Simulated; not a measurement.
This was printed by a script on the program, Python API, for harmonic frequencies at the relaxed geometry of NaO (charge +1). What did the script look like? Level of theory (for the species named): Hartree-Fock, 6-31G* basis, multiplicity 3.

```xyz
2

Na    0.0000    0.0000    0.0000
O     0.0000    0.0000    2.2750
```

Running `python nao.py` prints:
```text
step   1  E = -6434.216775 eV  largest force component 0.5762 eV/A
step   2  E = -6434.255759 eV  largest force component 0.2990 eV/A
step   3  E = -6434.276759 eV  largest force component 0.0608 eV/A
step   4  E = -6434.278141 eV  largest force component 0.0052 eV/A
step   5  E = -6434.278153 eV  largest force component 0.0002 eV/A
final positions (A) and the move of each atom
Na   -0.00000   -0.00000   -0.13150    0.1315
O     0.00000    0.00000    2.40650    0.1315
mode  1     181.1 1/cm    22.45 meV
imaginary modes: 0  zero-point energy: 0.0112 eV
T (K)   F_vib (eV)   S_vib (meV/K)   C_vib (meV/K)
 200.0      0.0058        0.0692          0.0750
 300.0     -0.0028        0.1010          0.0810
 400.0     -0.0142        0.1246          0.0832
 500.0     -0.0276        0.1433          0.0842
 600.0     -0.0427        0.1587          0.0848
```

One script that gives this output:

The script, `nao.py`:
```python
"""Vibrations and zero-point energy of NaO(+)."""

from dataclasses import dataclass

import dft
from ase import Atoms
import numpy as np


@dataclass
class Options:
    basis: str = "6-31G*"
    xc: str = "HF"
    charge: int = 1


cfg = Options()

atoms = Atoms(["Na", "O"], positions=[
    (0.0, 0.0, 0.0),
    (0.0, 0.0, 2.275),
])
system = dft.Crystal.molecule_from_ase(atoms)

job = (
    system.calculation()
    .basis(gaussian=cfg.basis)
    .functional(cfg.xc)
    .charge(cfg.charge)
    .spin("collinear", total=2)
)
symbols = [site.symbol for site in system.cartesian_sites]
start = np.array([site.position_ang for site in system.cartesian_sites], dtype=float)
def progress(event):
    if event["event"] == "relax_step":
        row = event["data"]
        print(f"step {row['step']:3d}  E = {row['lagrangian_ev']:.6f} eV  largest force component {row['allowed_force_max_ev_ang']:.4f} eV/A")


r = job.relax(force_tolerance=0.003).session().plan().execute(on_event=progress).report
end = np.array(r["positions_ang"])

print("final positions (A) and the move of each atom")
for symbol, xyz, old in zip(symbols, end, start):
    print(f"{symbol:2s} {xyz[0]:10.5f} {xyz[1]:10.5f} {xyz[2]:10.5f}   {np.linalg.norm(xyz - old):7.4f}")

# same settings at the minimum
minimum = dft.Crystal.molecule()
for symbol, place in zip(symbols, end):
    minimum = minimum.atom(symbol, place.tolist())
vibrating = (
    minimum.calculation()
    .basis(gaussian=cfg.basis)
    .functional(cfg.xc)
    .charge(cfg.charge)
    .spin("collinear", total=2)
    .phonons(temperatures=(200, 600, 100))
)
vib = vibrating.run(threads=1).report["vibrations"]
sums = vib["harmonic_sums"]
modes = [m["omega_inv_cm"] for m in sums["modes_at_gamma"] if m["rigid_motion"] == "no"]
for number, w in enumerate(modes, start=1):
    print(f"mode {number:2d} {w:9.1f} 1/cm {w / 8065.544 * 1000:8.2f} meV")
print("imaginary modes:", sum(w < 0 for w in modes), " zero-point energy:", round(sums["zero_point_energy_ev"], 4), "eV")
print("T (K)   F_vib (eV)   S_vib (meV/K)   C_vib (meV/K)")
for row in zip(sums["temperatures_k"], sums["vibrational_free_energy_ev"], vib["entropy_ev_per_k"], vib["heat_capacity_ev_per_k"]):
    print(f"{row[0]:6.1f} {row[1]:11.4f} {1000 * row[2]:13.4f} {1000 * row[3]:15.4f}")
```

Reading the output:
- Total energies depend on the basis set; only differences at equal settings carry meaning.
- The frequencies are harmonic and unscaled, in a modest basis.
- The run takes the species as open-shell (spin multiplicity 3), which needn't be its ground state.
- The spin state was assumed, and another may lie lower.
- It ran for 4.1 s on 1 thread of Arm Neoverse V1, with other jobs on the host, peak memory 0.16 GiB.
